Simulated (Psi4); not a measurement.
**BH2F− (SMILES [BH2-]F): U-wB97M-V/2ZaPa-NR (sweep point 1)**

What is the energy change on altering one bond length of BH2F− at U-wB97M-V/2ZaPa-NR (sweep point 1)? The job is set up through a Python script.

The calculation is run with Psi4 1.11.

## Step 1: The molecule

BH2F− has 4 atoms, charge -1, and is taken as a doublet. SMILES: `[BH2-]F`. Geometry: relaxed at GFN2-xTB.

Bond lengths: B1–F2 1.499 Å, B1–H3 1.242 Å, B1–H4 1.242 Å. Angles: F2–B1–H3 108.4°, F2–B1–H4 108.4°, H3–B1–H4 113.0°.

## Step 2: The energy at U-wB97M-V/2ZaPa-NR (sweep point 1)

The input, calc.py:

```python
import psi4

psi4.set_memory('1600 MB')
psi4.set_num_threads(1)
psi4.set_output_file('bfh2.out', False)

geom = psi4.geometry("""
-1 2
B     -0.086340     0.304430     0.102380
F      1.031910    -0.468820     0.732960
H     -1.140340    -0.333670     0.256190
H      0.194760     0.498060    -1.091520
symmetry c1
""")

options = {'basis': '2ZaPa-NR', 'reference': 'uks', 'puream': True, 'scf_type': 'pk', 'dft_radial_points': 99, 'dft_spherical_points': 590, 'maxiter': 150}
psi4.set_options(options)

e = psi4.energy('wb97m-v', molecule=geom)
print(f'wb97m-v energy: {e:.10f} Eh')
for k, v in sorted(psi4.core.scalar_variables().items()):
    print(f'{k:45s} {v:18.10f}')
```

On the command line:

```sh
python calc.py
```

bfh2.out:

```text
Psi4 1.11 release

   => Loading Basis Set <=

    Name: 2ZAPA-NR
    Role: ORBITAL
    Keyword: BASIS

         ---------------------------------------------------------
                                   SCF
                              UKS Reference
                        1 Threads,   1525 MiB Core
         ---------------------------------------------------------

  ==> Geometry <==

    Molecular point group: c1
    Full point group: C1

    Geometry (in Angstrom), charge = -1, multiplicity = 2:

       Center              X                  Y                   Z               Mass
    ------------   -----------------  -----------------  -----------------  -----------------
         B           -0.639096499313     0.472731902759    -0.341369075914    11.009305360000
         F            0.479153500687    -0.300518097241     0.289210924086    18.998403162730
         H           -1.693096499313    -0.165368097241    -0.187559075914     1.007825032230
         H           -0.357996499313     0.666361902759    -1.535269075914     1.007825032230

  Running in c1 symmetry.

  Rotational constants: A =      6.36536  B =      0.85795  C =      0.79053 [cm^-1]
  Rotational constants: A = 190828.68321  B =  25720.71927  C =  23699.41367 [MHz]
  Nuclear repulsion =   24.681591575925811

  Charge       = -1
  Multiplicity = 2
  Electrons    = 17
  Nalpha       = 9
  Nbeta        = 8

  ==> Algorithm <==

  SCF Algorithm Type is PK.
  DIIS enabled.
  MOM disabled.
  Fractional occupation disabled.
  Guess Type is SAD.
  Energy threshold   = 1.00e-06
  Density threshold  = 1.00e-06
  Integral threshold = 1.00e-12

  ==> Primary Basis <==

  Basis Set: 2ZAPA-NR
    Blend: 2ZAPA-NR
    Number of shells: 24
    Number of basis functions: 48
    Number of Cartesian functions: 50
    Spherical Harmonics?: true
    Max angular momentum: 2

  ==> DFT Potential <==

   => LibXC <=

    Version 7.1.2

   => Composite Functional: WB97M-V <=

    wB97M-V Hyb-GGA Exchange-Correlation Functional

    Deriv               =              1
    GGA                 =           TRUE
    Meta                =           TRUE

    Exchange Hybrid     =           TRUE
    MP2 Hybrid          =          FALSE

   => Exchange-Correlation Functionals <=

    1.0000   wB97M-V exchange-correlation functional

   => Exact (HF) Exchange <=

    0.8500            HF,LR [omega = 0.3000]
    0.1500               HF

   => LibXC Density Thresholds  <==

    XC_HYB_MGGA_XC_WB97M_V:  1.00E-13

   => VV10 Non-Local Parameters <=

    VV10 B              =     6.0000E+00
    VV10 C              =     1.0000E-02

   => Molecular Quadrature <=

    Radial Scheme          =       TREUTLER
    Pruning Scheme         =           NONE
    Nuclear Scheme         =       TREUTLER

    Blocking Scheme        =         OCTREE
    BS radius alpha        =              1
    Pruning alpha          =              1
    Radial Points          =             99
    Spherical Points       =            590
    Total Points           =         227971
    Total Blocks           =           1681
    Max Points             =            256
    Max Functions          =             48
    Weights Tolerance      =       1.00E-15

  ==> Integral Setup <==

  Using in-core PK algorithm.
   Calculation information:
      Number of atoms:                   4
      Number of AO shells:              24
      Number of primitives:             59
      Number of atomic orbitals:        50
      Number of basis functions:        48

      Integral cutoff                 1.00e-12
      Number of threads:                 1

  Performing in-core PK
  Using 2076228 doubles for integral storage.
  We computed 45150 shell quartets total.
  Whereas there are 45150 unique shell quartets.

  Computing range-separated integrals for PK
  We computed 45150 wK shell quartets total.
  Whereas there are 45150 wK unique shell quartets.

  ==> DiskJK: Disk-Based J/K Matrices <==

    J tasked:                  Yes
    K tasked:                  Yes
    wK tasked:                 Yes
    Omega:               3.000E-01
    Memory [MiB]:              367
    Schwarz Cutoff:          1E-12

  Cached 100.0% of DFT collocation blocks in 0.759 [GiB].

  Minimum eigenvalue in the overlap matrix is 2.4247177201E-03.
  Reciprocal condition number of the overlap matrix is 3.4570200121E-04.
    Using symmetric orthogonalization.

  ==> Pre-Iterations <==

  SCF Guess: Superposition of Atomic Densities via on-the-fly atomic UHF (no occupation information).

   -------------------------
    Irrep   Nso     Nmo
   -------------------------
     A         48      48
   -------------------------
    Total      48      48
   -------------------------

  ==> Iterations <==

                        Total Energy        Delta E     RMS |[F,P]|

   @UKS iter SAD:  -125.04024084455457   -1.25040e+02   0.00000e+00
   @UKS iter   1:  -125.77767247019004   -7.37432e-01   8.71914e-03 ADIIS/DIIS
   @UKS iter   2:  -125.81543988585426   -3.77674e-02   9.19278e-03 ADIIS/DIIS
   @UKS iter   3:  -125.87895834685889   -6.35185e-02   1.35248e-03 ADIIS/DIIS
   @UKS iter   4:  -125.88098959800014   -2.03125e-03   2.66600e-04 ADIIS/DIIS
   @UKS iter   5:  -125.88131367055408   -3.24073e-04   1.05621e-04 ADIIS/DIIS
   @UKS iter   6:  -125.88141519713858   -1.01527e-04   4.42138e-05 DIIS
   @UKS iter   7:  -125.88144623836406   -3.10412e-05   1.34582e-05 DIIS
   @UKS iter   8:  -125.88145000820461   -3.76984e-06   4.74945e-06 DIIS
   @UKS iter   9:  -125.88145046554082   -4.57336e-07   1.40260e-06 DIIS
   @UKS iter  10:  -125.88145050915622   -4.36154e-08   5.08349e-07 DIIS
  Energy and wave function converged.

  ==> Post-Iterations <==

   Electrons on quadrature grid:
      Nalpha   =    9.0000172070 ; deviation = 1.721e-05
      Nbeta    =    7.9999997911 ; deviation = -2.089e-07
      Ntotal   =   17.0000169981 ; deviation = 1.700e-05

   @Spin Contamination Metric:   1.120198373E-03
   @S^2 Expected:                7.500000000E-01
   @S^2 Observed:                7.511201984E-01
   @S   Expected:                5.000000000E-01
   @S   Observed:                5.000000000E-01

    Orbital Energies [Eh]
    ---------------------

    Alpha Occupied:

       1A    -24.647452     2A     -6.716438     3A     -1.048846
       4A     -0.408872     5A     -0.303235     6A     -0.303026
       7A     -0.275726     8A     -0.175548     9A     -0.010717

    Alpha Virtual:

      10A      0.159658    11A      0.161482    12A      0.173180
      13A      0.194326    14A      0.237905    15A      0.277914
      16A      0.397754    17A      0.412497    18A      0.442573
      19A      0.451993    20A      0.468305    21A      0.497573
      22A      0.597602    23A      0.640519    24A      0.650593
      25A      0.713894    26A      0.998375    27A      1.016394
      28A      1.099304    29A      1.127269    30A      1.152899
      31A      1.362058    32A      1.575867    33A      1.628929
      34A      1.801505    35A      1.822257    36A      1.911149
      37A      1.929998    38A      2.064167    39A      2.152669
      40A      2.309867    41A      2.565942    42A      2.645681
      43A      2.723216    44A      4.078312    45A      4.082848
      46A      4.179215    47A      4.216294    48A      4.403379

    Beta Occupied:

       1A    -24.645380     2A     -6.709836     3A     -1.044367
       4A     -0.397174     5A     -0.299251     6A     -0.290477
       7A     -0.263050     8A     -0.168569

    Beta Virtual:

       9A      0.163201    10A      0.163245    11A      0.175267
      12A      0.185549    13A      0.238968    14A      0.256853
      15A      0.315665    16A      0.407739    17A      0.417393
      18A      0.450163    19A      0.459625    20A      0.478958
      21A      0.504566    22A      0.606596    23A      0.653101
      24A      0.677913    25A      0.730714    26A      1.021466
      27A      1.034092    28A      1.131710    29A      1.161631
      30A      1.189394    31A      1.406539    32A      1.603919
      33A      1.656190    34A      1.805396    35A      1.830465
      36A      1.931195    37A      1.934254    38A      2.080436
      39A      2.171010    40A      2.328809    41A      2.579861
      42A      2.676889    43A      2.740211    44A      4.084188
      45A      4.088784    46A      4.185932    47A      4.218915
      48A      4.406818

    Final Occupation by Irrep:
              A
    DOCC [     8 ]
    SOCC [     1 ]
    NA   [     9 ]
    NB   [     8 ]

  @UKS Final Energy:  -125.88145050915622

   => Energetics <=

    Nuclear Repulsion Energy =             24.6815915759258111
    One-Electron Energy =                -226.5961822399597736
    Two-Electron Energy =                  86.9122230090555092
    DFT Exchange-Correlation Energy =     -10.9493697000854766
    Empirical Dispersion Energy =           0.0000000000000000
    VV10 Nonlocal Energy =                  0.0702868459077026
    Total Energy =                       -125.8814505091562239

  UHF NO Occupations:
  HONO-2 :    7  A 1.9998650
  HONO-1 :    8  A 1.9997028
  HONO-0 :    9  A 1.0000000
  LUNO+0 :   10  A 0.0002972
  LUNO+1 :   11  A 0.0001350
  LUNO+2 :   12  A 0.0000722
  LUNO+3 :   13  A 0.0000512

Computation Completed

Properties will be evaluated at   0.000000,   0.000000,   0.000000 [a0]

Properties computed using the SCF density matrix

 Multipole Moments:

 ------------------------------------------------------------------------------------
     Multipole            Electronic (a.u.)      Nuclear  (a.u.)        Total (a.u.)
 ------------------------------------------------------------------------------------

 L = 1.  Multiply by 2.5417464519 to convert [e a0] to [Debye]
 Dipole X            :          2.5413332           -1.7653708            0.7759624
 Dipole Y            :         -1.2367916            0.3023381           -0.9344534
 Dipole Z            :          1.7544808           -1.5623787            0.1921021
 Magnitude           :                                                    1.2297252

 ------------------------------------------------------------------------------------

	total time  =         81 seconds =       1.35 minutes
```

On the terminal:

```text
wb97m-v energy: -125.8814505092 Eh
CURRENT ENERGY                                   -125.8814505092
CURRENT REFERENCE ENERGY                         -125.8814505092
DD SOLVATION ENERGY                                 0.0000000000
DFT FUNCTIONAL TOTAL ENERGY                      -125.8814505092
DFT TOTAL ENERGY                                 -125.8814505092
DFT VV10 ENERGY                                     0.0702868459
DFT XC ENERGY                                     -10.9493697001
GRID ELECTRONS ALPHA                                9.0000172070
GRID ELECTRONS BETA                                 7.9999997911
GRID ELECTRONS TOTAL                               17.0000169981
NUCLEAR REPULSION ENERGY                           24.6815915759
ONE-ELECTRON ENERGY                              -226.5961822400
PCM POLARIZATION ENERGY                             0.0000000000
PE ENERGY                                           0.0000000000
SCF ITERATION ENERGY                             -125.8814505092
SCF ITERATIONS                                     10.0000000000
SCF TOTAL ENERGY                                 -125.8814505092
TWO-ELECTRON ENERGY                                86.9122230091
XC GRID RADIAL POINTS                              99.0000000000
XC GRID SPHERICAL POINTS                          590.0000000000
XC GRID TOTAL POINTS                           227971.0000000000
```

Wall time 84 s (1 thread of Intel Xeon Platinum 8259CL at 2.50GHz (Skylake/Cascade Lake), shared host); peak memory 1 GiB.

[end of part 1 of 2]
